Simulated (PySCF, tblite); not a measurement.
# C₂H₃N₃: protonation, NMR shifts, part 2 of 4

tblite 0.8.0 and PySCF 2.14.0. Atoms count from 0. Earlier steps stand in the parts before.

## 11. Single point (C2H4N3+, c1c[nH+][nH]n1): wB97X-D3(BJ)/def2-TZVP

Geometry: PBE0-D3(BJ)/def2-SVP.

Job settings and geometry (Å):

```
{"job": {"kind": "sp", "xc": "wB97X", "basis": "def2-TZVP", "d3": "d3bj", "grid": 2}, "charge": 1, "multiplicity": 1}
C     -0.763261    -0.576358     0.240973
C     -0.702495     0.747982    -0.196487
N      0.596567     0.985025    -0.393358
N      1.257974    -0.126791    -0.092806
N      0.475029    -1.072182     0.288303
H     -1.629922    -1.174746     0.516414
H     -1.467966     1.502291    -0.373910
H      2.273992    -0.219793    -0.155388
H      1.066698     1.833303    -0.714152
```

Output:

```text
coarse grid: 7840 points
cycle   1  E = -242.6512678289  dE =  1.715e+00  |g| = 6.269e-01  |ddm| = 2.351e+00
cycle   2  E = -242.6532596141  dE = -1.992e-03  |g| = 7.272e-01  |ddm| = 7.707e-01
cycle   3  E = -242.7518021449  dE = -9.854e-02  |g| = 7.216e-02  |ddm| = 3.500e-01
cycle   4  E = -242.7528102064  dE = -1.008e-03  |g| = 3.608e-02  |ddm| = 7.905e-02
cycle   5  E = -242.7530885142  dE = -2.783e-04  |g| = 8.732e-03  |ddm| = 3.290e-02
cycle   6  E = -242.7531097164  dE = -2.120e-05  |g| = 4.919e-03  |ddm| = 1.072e-02
cycle   7  E = -242.7531169618  dE = -7.245e-06  |g| = 1.513e-03  |ddm| = 5.054e-03
final grid: 76880 points
cycle   8  E = -242.7351715617  dE = -3.679e-05  |g| = 2.334e-03  |ddm| = 3.311e-02
cycle   9  E = -242.7351724343  dE = -8.726e-07  |g| = 2.078e-03  |ddm| = 3.209e-03
cycle  10  E = -242.7351732273  dE = -7.930e-07  |g| = 4.006e-04  |ddm| = 1.094e-03
cycle  11  E = -242.7351733052  dE = -7.792e-08  |g| = 2.417e-04  |ddm| = 5.200e-04
cycle  12  E = -242.7351733226  dE = -1.747e-08  |g| = 7.035e-05  |ddm| = 2.214e-04
cycle  13  E = -242.7351733256  dE = -2.914e-09  |g| = 3.704e-05  |ddm| = 1.153e-04
converged SCF energy = -242.7351733256
```

It took 7.4 s on 1 thread of Arm Neoverse V2, shared host; peak memory 0.62 GiB.

## 12. Single point (C2H3N3): wB97X-D3(BJ)/def2-TZVP in water

Geometry: PBE0-D3(BJ)/def2-SVP.

Job settings and geometry (Å):

```
{"job": {"kind": "sp", "xc": "wB97X", "basis": "def2-TZVP", "d3": "d3bj", "grid": 2, "solvent": "water"}, "charge": 0, "multiplicity": 1}
C     -0.767552    -0.592220     0.258566
C     -0.664103     0.733878    -0.199452
N      0.621645     1.006049    -0.397207
N      1.220676    -0.113750    -0.067101
N      0.456922    -1.103522     0.331293
H     -1.642218    -1.179519     0.528939
H     -1.434952     1.477364    -0.389260
H      2.228433    -0.209451    -0.116244
```

Output:

```text
final grid: 71512 points
cycle   1  E = -242.4168758915  dE = -1.062e-03  |g| = 1.952e-02  |ddm| = 1.537e-01
cycle   2  E = -242.4169697593  dE = -9.387e-05  |g| = 1.612e-02  |ddm| = 6.318e-02
cycle   3  E = -242.4170197727  dE = -5.001e-05  |g| = 3.429e-03  |ddm| = 1.113e-02
cycle   4  E = -242.4170258729  dE = -6.100e-06  |g| = 1.332e-03  |ddm| = 1.690e-02
cycle   5  E = -242.4170264968  dE = -6.238e-07  |g| = 3.888e-04  |ddm| = 4.724e-03
cycle   6  E = -242.4170265594  dE = -6.266e-08  |g| = 1.767e-04  |ddm| = 1.144e-03
cycle   7  E = -242.4170265756  dE = -1.618e-08  |g| = 6.370e-05  |ddm| = 4.552e-04
cycle   8  E = -242.4170265786  dE = -2.965e-09  |g| = 1.285e-05  |ddm| = 1.560e-04
converged SCF energy = -242.4170265786
```

Wall time 6.5 s (1 thread of Arm Neoverse V2, shared host); peak memory 0.64 GiB.

## 13. Single point (C₂H₄N₃+, c1c[nH+][nH]n1): wB97X-D3(BJ)/def2-TZVP in water

Geometry: PBE0-D3(BJ)/def2-SVP.

Job settings and geometry (Å):

```
{"job": {"kind": "sp", "xc": "wB97X", "basis": "def2-TZVP", "d3": "d3bj", "grid": 2, "solvent": "water"}, "charge": 1, "multiplicity": 1}
C     -0.763261    -0.576358     0.240973
C     -0.702495     0.747982    -0.196487
N      0.596567     0.985025    -0.393358
N      1.257974    -0.126791    -0.092806
N      0.475029    -1.072182     0.288303
H     -1.629922    -1.174746     0.516414
H     -1.467966     1.502291    -0.373910
H      2.273992    -0.219793    -0.155388
H      1.066698     1.833303    -0.714152
```

Output:

```text
final grid: 76880 points
cycle   1  E = -242.8454040184  dE = -2.274e-03  |g| = 5.105e-02  |ddm| = 2.467e-01
cycle   2  E = -242.8454457340  dE = -4.172e-05  |g| = 5.498e-02  |ddm| = 9.797e-02
cycle   3  E = -242.8460483139  dE = -6.026e-04  |g| = 5.421e-03  |ddm| = 2.844e-02
cycle   4  E = -242.8460628324  dE = -1.452e-05  |g| = 2.275e-03  |ddm| = 2.266e-02
cycle   5  E = -242.8460646651  dE = -1.833e-06  |g| = 6.198e-04  |ddm| = 6.169e-03
cycle   6  E = -242.8460648023  dE = -1.371e-07  |g| = 2.075e-04  |ddm| = 1.428e-03
cycle   7  E = -242.8460648222  dE = -1.995e-08  |g| = 9.113e-05  |ddm| = 4.105e-04
cycle   8  E = -242.8460648256  dE = -3.411e-09  |g| = 2.895e-05  |ddm| = 1.629e-04
converged SCF energy = -242.8460648256
```

It took 7.5 s on 1 thread of Arm Neoverse V2, shared host; peak memory 0.67 GiB.

## 14. Single point (C₂H₃N₃): wB97X-D3(BJ)/def2-TZVP in 1,4-dioxane

Geometry: PBE0-D3(BJ)/def2-SVP.

Job settings and geometry (Å):

```
{"job": {"kind": "sp", "xc": "wB97X", "basis": "def2-TZVP", "d3": "d3bj", "grid": 2, "solvent": "1,4-dioxane"}, "charge": 0, "multiplicity": 1}
C     -0.767552    -0.592220     0.258566
C     -0.664103     0.733878    -0.199452
N      0.621645     1.006049    -0.397207
N      1.220676    -0.113750    -0.067101
N      0.456922    -1.103522     0.331293
H     -1.642218    -1.179519     0.528939
H     -1.434952     1.477364    -0.389260
H      2.228433    -0.209451    -0.116244
```

Output:

```text
final grid: 71512 points
cycle   1  E = -242.4105437476  dE = -2.199e-04  |g| = 9.042e-03  |ddm| = 7.113e-02
cycle   2  E = -242.4105592199  dE = -1.547e-05  |g| = 7.862e-03  |ddm| = 2.676e-02
cycle   3  E = -242.4105707218  dE = -1.150e-05  |g| = 1.334e-03  |ddm| = 4.722e-03
cycle   4  E = -242.4105715757  dE = -8.539e-07  |g| = 5.778e-04  |ddm| = 5.942e-03
cycle   5  E = -242.4105716978  dE = -1.221e-07  |g| = 1.798e-04  |ddm| = 2.068e-03
cycle   6  E = -242.4105717105  dE = -1.269e-08  |g| = 8.274e-05  |ddm| = 4.737e-04
cycle   7  E = -242.4105717139  dE = -3.411e-09  |g| = 3.133e-05  |ddm| = 1.839e-04
converged SCF energy = -242.4105717139
```

Wall time 6 s (1 thread of Arm Neoverse V2, shared host); peak memory 0.64 GiB.

## 15. Single point (C2H4N3+, c1c[nH+][nH]n1): wB97X-D3(BJ)/def2-TZVP in 1,4-dioxane

Geometry: PBE0-D3(BJ)/def2-SVP.

Job settings and geometry (Å):

```
{"job": {"kind": "sp", "xc": "wB97X", "basis": "def2-TZVP", "d3": "d3bj", "grid": 2, "solvent": "1,4-dioxane"}, "charge": 1, "multiplicity": 1}
C     -0.763261    -0.576358     0.240973
C     -0.702495     0.747982    -0.196487
N      0.596567     0.985025    -0.393358
N      1.257974    -0.126791    -0.092806
N      0.475029    -1.072182     0.288303
H     -1.629922    -1.174746     0.516414
H     -1.467966     1.502291    -0.373910
H      2.273992    -0.219793    -0.155388
H      1.066698     1.833303    -0.714152
```

Output:

```text
final grid: 76880 points
cycle   1  E = -242.7947774265  dE = -4.281e-04  |g| = 2.577e-02  |ddm| = 1.199e-01
cycle   2  E = -242.7947425865  dE =  3.484e-05  |g| = 3.047e-02  |ddm| = 4.078e-02
cycle   3  E = -242.7949268313  dE = -1.842e-04  |g| = 1.805e-03  |ddm| = 1.512e-02
cycle   4  E = -242.7949281295  dE = -1.298e-06  |g| = 8.956e-04  |ddm| = 6.582e-03
cycle   5  E = -242.7949284119  dE = -2.825e-07  |g| = 2.924e-04  |ddm| = 2.446e-03
cycle   6  E = -242.7949284399  dE = -2.802e-08  |g| = 9.568e-05  |ddm| = 6.646e-04
cycle   7  E = -242.7949284436  dE = -3.651e-09  |g| = 4.447e-05  |ddm| = 1.559e-04
converged SCF energy = -242.7949284436
```

Run time: 6.7 s. Hardware: 1 thread of Arm Neoverse V2, shared host; peak memory 0.67 GiB.

## 16. Geometry optimisation with GFN2-xTB

This step treats C₂H₄N₃+, `C1=N[NH+]=NC1`.

Job settings and geometry (Å):

```
{"job": {"kind": "relax", "xc": "GFN2-xTB", "basis": "xTB"}, "charge": 1, "multiplicity": 1}
C     -0.751300    -0.598300     0.253300
C     -0.674800     0.742500    -0.222500
N      0.639100     0.998400    -0.394000
N      1.218200    -0.099100    -0.087700
N      0.453700    -1.107400     0.342600
H     -1.653200    -1.181200     0.520200
H     -1.434500     1.483200    -0.400300
H      2.239900    -0.200400    -0.111200
H     -0.758000    -1.047200    -0.703300
```

Output:

```text
step      E/eV     max force
  0    -394.81009    5.084
  1    -395.29426    2.366
  2    -395.42810    1.500
  3    -395.64041    1.376
  4    -395.69965    1.271
  5    -395.77567    0.802
  6    -395.83730    0.908
  7    -395.88932    0.747
  8    -395.93287    0.525
  9    -395.97024    0.626
 10    -396.01783    0.619
 11    -396.05555    0.572
 12    -396.07019    0.352
 13    -396.07693    0.160
 14    -396.07983    0.168
 15    -396.08075    0.116
 16    -396.08137    0.069
 17    -396.08213    0.051
 18    -396.08234    0.041
 19    -396.08244    0.027
 20    -396.08253    0.022
 21    -396.08260    0.022
 22    -396.08263    0.021
 23    -396.08265    0.015
 24    -396.08267    0.008
```

Relaxation path:

| step | energy from step 0 (eV) | largest force (eV/Å) |
| --- | --- | --- |
| 0 | 0.0000 | 5.0837 |
| 1 | -0.4842 | 2.3657 |
| 2 | -0.6180 | 1.4999 |
| 3 | -0.8303 | 1.3765 |
| 4 | -0.8896 | 1.2707 |
| 5 | -0.9656 | 0.8015 |
| 6 | -1.0272 | 0.9081 |
| 7 | -1.0792 | 0.7475 |
| 8 | -1.1228 | 0.5251 |
| 9 | -1.1601 | 0.6264 |
| 10 | -1.2077 | 0.6195 |
| 11 | -1.2455 | 0.5716 |
| 12 | -1.2601 | 0.3523 |
| 13 | -1.2668 | 0.1600 |
| 14 | -1.2697 | 0.1684 |
| 15 | -1.2707 | 0.1157 |
| 16 | -1.2713 | 0.0690 |
| 17 | -1.2720 | 0.0515 |
| 18 | -1.2722 | 0.0412 |
| 19 | -1.2724 | 0.0269 |
| 20 | -1.2724 | 0.0223 |
| 21 | -1.2725 | 0.0224 |
| 22 | -1.2725 | 0.0209 |
| 23 | -1.2726 | 0.0151 |
| 24 | -1.2726 | 0.0079 |

Close pairs (by a distance rule), those that changed most:

| bond | before (Å) | after (Å) | change (Å) |
| --- | --- | --- | --- |
| C0–N4 | 1.311 | 1.402 | +0.091 |
| N3–N4 | 1.337 | 1.246 | -0.090 |
| N2–N3 | 1.278 | 1.341 | +0.063 |
| C1–N2 | 1.350 | 1.292 | -0.058 |
| C0–C1 | 1.425 | 1.482 | +0.058 |
| C0–H8 | 1.057 | 1.103 | +0.046 |
| C0–H5 | 1.107 | 1.102 | -0.004 |
| N3–H7 | 1.027 | 1.025 | -0.002 |

The final coordinates are the input of the step that follows.

## 17. Harmonic vibrations with GFN2-xTB

Job settings and geometry (Å):

```
{"job": {"kind": "ir", "xc": "GFN2-xTB", "basis": "xTB"}, "charge": 1, "multiplicity": 1}
C     -0.770390    -0.704936    -0.052730
C     -0.632675     0.753631    -0.278631
N      0.621216     1.057768    -0.218670
N      1.258535    -0.096444     0.024694
N      0.556287    -1.120287     0.130947
H     -1.390114    -0.997139     0.810599
H     -1.399807     1.482610    -0.462538
H      2.279154    -0.110016     0.113058
H     -1.243268    -1.274696    -0.869612
```

Output:

```text
mode    cm-1     km/mol
  1     377.6     70.33
  2     578.5     25.55
  3     697.4     64.45
  4     849.4     25.57
  5     885.4     52.54
  6     885.8     12.50
  7     916.5     17.79
  8     940.3     12.41
  9     951.2     31.24
 10    1005.7    111.85
 11    1058.2     32.94
 12    1139.5     23.06
 13    1196.2    227.80
 14    1210.6     21.75
 15    1234.8      6.56
 16    1439.3     49.84
 17    1533.2     19.06
 18    2839.4    103.83
 19    2907.2    121.72
 20    3156.4     51.55
 21    3253.7    197.41
ZPE 173.795  H(298)-E 186.556  G(298)-E 104.429 kJ/mol  S 275.45 J/(mol K)
```

The strongest bands and the atoms that carry them (share of the mass-weighted mode):

| cm⁻¹ | km/mol | atoms |
| --- | --- | --- |
| 378 | 70.3 | H5 34 %, H8 34 %, N4 11 % |
| 697 | 64.5 | H6 34 %, C0 24 % |
| 885 | 52.5 | C0 24 %, C1 24 %, N2 18 %, N4 17 % |
| 1006 | 111.8 | N3 33 %, H6 28 %, H7 11 % |
| 1196 | 227.8 | H8 43 %, H5 42 % |
| 2839 | 103.8 | H8 48 %, H5 44 % |
| 2907 | 121.7 | H5 49 %, H8 45 % |
| 3254 | 197.4 | H7 93 % |

## 18. Geometry optimisation at PBE0-D3(BJ)/def2-SVP

This step treats C2H4N3+, `C1=N[NH+]=NC1`.

Settings changed since step 17:

```diff
@@ -1,2 +1,2 @@
-{"job": {"kind": "ir", "xc": "GFN2-xTB", "basis": "xTB"}, "charge": 1, "multiplicity": 1}
+{"job": {"xc": "PBE0", "basis": "def2-SVP", "d3": "d3bj", "grid": 1, "kind": "geom"}, "charge": 1, "multiplicity": 1}
 C     -0.770390    -0.704936    -0.052730
```

Output:

```text
step   0  E = -242.06444747  max force = 0.030607
step   1  E = -242.06680430  max force = 0.009360
step   2  E = -242.06688032  max force = 0.000934
step   3  E = -242.06688007  max force = 0.000371
optimisation converged
```

It took 9.6 s on 1 thread of Arm Neoverse V2, shared host.

Step by step:

| step | energy from step 0 (eV) | largest force component (eV/Å) |
| --- | --- | --- |
| 0 | 0.0000 | 1.5739 |
| 1 | -0.0641 | 0.4813 |
| 2 | -0.0662 | 0.0480 |
| 3 | -0.0662 | 0.0191 |

Close pairs (by a distance rule), those that changed most:

| bond | before (Å) | after (Å) | change (Å) |
| --- | --- | --- | --- |
| N2–N3 | 1.341 | 1.373 | +0.032 |
| C0–N4 | 1.402 | 1.428 | +0.026 |
| C1–H6 | 1.074 | 1.093 | +0.019 |
| C0–H5 | 1.102 | 1.111 | +0.009 |
| C0–H8 | 1.103 | 1.112 | +0.009 |
| N3–H7 | 1.025 | 1.031 | +0.007 |
| N3–N4 | 1.246 | 1.240 | -0.006 |
| C0–C1 | 1.482 | 1.479 | -0.004 |

The next job starts from the end point, and lists it.

| at the end point | value |
| --- | --- |
| point group (found at 0.08 Å tolerance) | Cs |
| rotational constants (GHz, main isotopes) | 9.578, 9.128, 4.811 |

## 19. Harmonic vibrations (C2H4N3+, C1=N[NH+]=NC1): PBE0-D3(BJ)/def2-SVP

Job settings and geometry (Å):

```
{"job": {"xc": "PBE0", "basis": "def2-SVP", "d3": "d3bj", "grid": 2, "kind": "hessian"}, "charge": 1, "multiplicity": 1}
C     -0.770303    -0.705524    -0.020972
C     -0.642577     0.746708    -0.267451
N      0.604092     1.087129    -0.261332
N      1.249333    -0.100499    -0.019975
N      0.583401    -1.135876     0.127771
H     -1.351802    -0.989190     0.882631
H     -1.434302     1.480715    -0.439058
H      2.279173    -0.106199     0.036311
H     -1.251068    -1.284872    -0.838945
```

Output:

```text
coarse grid: 7840 points
cycle   1  E = -241.9804436895  dE =  1.293e+00  |g| = 5.228e-01  |ddm| = 3.312e+00
cycle   2  E = -241.9208754239  dE =  5.957e-02  |g| = 7.734e-01  |ddm| = 1.122e+00
cycle   3  E = -242.0412067521  dE = -1.203e-01  |g| = 1.013e-01  |ddm| = 6.138e-01
cycle   4  E = -242.0424192076  dE = -1.212e-03  |g| = 6.816e-02  |ddm| = 1.248e-01
cycle   5  E = -242.0433656076  dE = -9.464e-04  |g| = 1.805e-02  |ddm| = 6.424e-02
cycle   6  E = -242.0434397700  dE = -7.416e-05  |g| = 2.647e-03  |ddm| = 1.840e-02
cycle   7  E = -242.0434415015  dE = -1.732e-06  |g| = 5.249e-04  |ddm| = 3.275e-03
final grid: 76880 points
cycle   8  E = -242.0668814511  dE = -1.670e-05  |g| = 4.580e-03  |ddm| = 1.646e-02
cycle   9  E = -242.0668797167  dE =  1.734e-06  |g| = 5.478e-03  |ddm| = 8.716e-03
cycle  10  E = -242.0668863061  dE = -6.589e-06  |g| = 1.456e-03  |ddm| = 5.149e-03
cycle  11  E = -242.0668867960  dE = -4.900e-07  |g| = 2.568e-04  |ddm| = 1.307e-03
cycle  12  E = -242.0668868056  dE = -9.562e-09  |g| = 1.430e-04  |ddm| = 2.907e-04
cycle  13  E = -242.0668868103  dE = -4.683e-09  |g| = 2.035e-05  |ddm| = 1.255e-04
cycle  14  E = -242.0668868104  dE = -7.583e-11  |g| = 7.288e-06  |ddm| = 2.286e-05
converged SCF energy = -242.0668868104

mode    cm-1
  1     346.1
  2     613.3
  3     737.2
  4     924.8
  5     941.2
  6     961.0
  7     976.4
  8     998.4
  9    1025.3
 10    1049.8
 11    1133.9
 12    1250.9
 13    1262.2
 14    1326.6
 15    1430.8
 16    1572.9
 17    1676.2
 18    3030.9
 19    3063.5
 20    3267.7
 21    3491.8
ZPE 185.903  H(298)-E 198.358  G(298)-E 116.525 kJ/mol  S 274.47 J/(mol K)
```

It took 90 s on 1 thread of Arm Neoverse V2, shared host; peak memory 1.3 GiB.

Zero-point energy 185.90 kJ/mol (xTB gave 173.79).

[end of part 2 of 4]
